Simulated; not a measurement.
Singlet and triplet states: X–O+ and X–S+. Isolated molecules, 0 K electronic values unless said otherwise. Strings in code marks are SMILES.

Quantity: adiabatic spin-state energy, in kcal/mol. Some species have an unstable restricted or a spin-contaminated DFT solution; their geometries come from it and their DFT energies are left out. Coupled cluster starts from unrestricted HF for open shells and from restricted HF for singlets.

Starting species: `[SH+]` (charge +1, multiplicity 1). Species formed or compared: `[SH+]`: multiplicity 3 minus multiplicity 1 (charge +1, multiplicity 3), with this geometry (Å):

```xyz
2

S      0.6855     0.0000     0.0000
H     -0.6855     0.0000     0.0000
```

**Question.** What is the computed adiabatic spin-state energy (frozen-core fic-MRCISD+Q@CASSCF(2e,2o)/cc-pVTZ // B3LYP-D3(BJ)/def2-TZVP)?

**Answer.** -29.6 kcal/mol.
